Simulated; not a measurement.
Geometry optimisation, RKS PBE-D4/def2-SVP.

Input file:

```yaml
crystal:
  periodic: [false, false, false]
  atoms:
    - { symbol: C, position_ang: [-1.6388, -0.9155, -0.0432] }
    - { symbol: "N", position_ang: [-0.4706, -0.3635, -0.6679] }
    - { symbol: C, position_ang: [0.6192, -0.363, 0.2372] }
    - { symbol: O, position_ang: [1.8778, -0.1949, -0.5503] }
    - { symbol: S, position_ang: [0.5787, 0.9469, 1.4935] }
    - { symbol: S, position_ang: [0.8011, 2.7033, 0.4205] }
    - { symbol: H, position_ang: [-2.4518, -0.9056, -0.8066] }
    - { symbol: H, position_ang: [-2.006, -0.206, 0.7446] }
    - { symbol: H, position_ang: [-1.5476, -1.8686, 0.375] }
    - { symbol: H, position_ang: [-0.2051, -0.9841, -1.4053] }
    - { symbol: H, position_ang: [2.40399, -0.99699, -0.30562] }
    - { symbol: H, position_ang: [1.6373, 0.6437, -0.9805] }
    - { symbol: H, position_ang: [2.0914, 2.8001, 0.4138] }
basis:
  gaussian: { orbitals: def2-SVP }
hamiltonian:
  xc: pbe
  dispersion: d4
relax:
  f_tol: 0.02
  max_steps: 50
```

Run as:

```bash
$ dft run input.yaml --threads 2 --pin off --max-ram 3072MiB --backend cpu --events-out ev --progress --plain --runs-dir out
```

Q: Where does it end, and by what steps?

A: The run ended unconverged. After 49 steps the energy has fallen by 5.322 eV; H12 moved furthest, 1.95 Å. Parted: O4–H12, S5–S6. Joined: S6–H12.

| step | energy less start (eV) | largest force component (eV/Å) | accepted |
| --- | --- | --- | --- |
| 0 | 0.0000 | 3.618 | yes |
| 2 | -1.3791 | 1.907 | yes |
| 4 | -2.3787 | 1.757 | yes |
| 6 | -3.9754 | 2.404 | yes |
| 8 | -4.9638 | 0.994 | yes |
| 10 | -5.1493 | 0.449 | yes |
| 12 | -5.2025 | 0.163 | yes |
| 14 | -5.2377 | 0.199 | yes |
| 16 | -5.2537 | 0.334 | yes |
| 18 | -5.2589 | 0.082 | yes |
| 20 | -5.2569 | 0.428 | no |
| 22 | -5.2666 | 0.103 | yes |
| 24 | -5.2731 | 0.228 | yes |
| 26 | -5.2747 | 0.178 | no |
| 28 | -5.2800 | 0.030 | yes |
| 30 | -5.2813 | 0.146 | yes |
| 32 | -5.2843 | 0.069 | yes |
| 34 | -5.2877 | 0.073 | yes |
| 36 | -5.2790 | 0.429 | no |
| 38 | -5.3030 | 0.120 | yes |
| 40 | -5.3146 | 0.106 | yes |
| 42 | -5.3181 | 0.067 | yes |
| 44 | -5.3199 | 0.153 | yes |
| 46 | -5.3216 | 0.022 | yes |
| 48 | -5.3221 | 0.033 | yes |
| 49 | -5.3223 | 0.026 | yes |

```xyz
13
Properties=species:S:1:pos:R:3
C -1.458 -0.438 0.010
N -0.179 -0.975 -0.407
C 0.987 -0.796 0.243
O 2.011 -1.392 -0.412
S 1.217 0.029 1.686
S 0.107 2.881 -0.555
H -1.670 0.531 -0.493
H -1.417 -0.259 1.102
H -2.263 -1.165 -0.218
H -0.115 -1.456 -1.308
H 2.798 -1.205 0.144
H 1.167 2.507 -1.325
H 0.505 2.036 0.457
```

The run took 2.6 min on 2 threads of Arm Neoverse V1, on a shared host, peak memory 0.18 GiB.
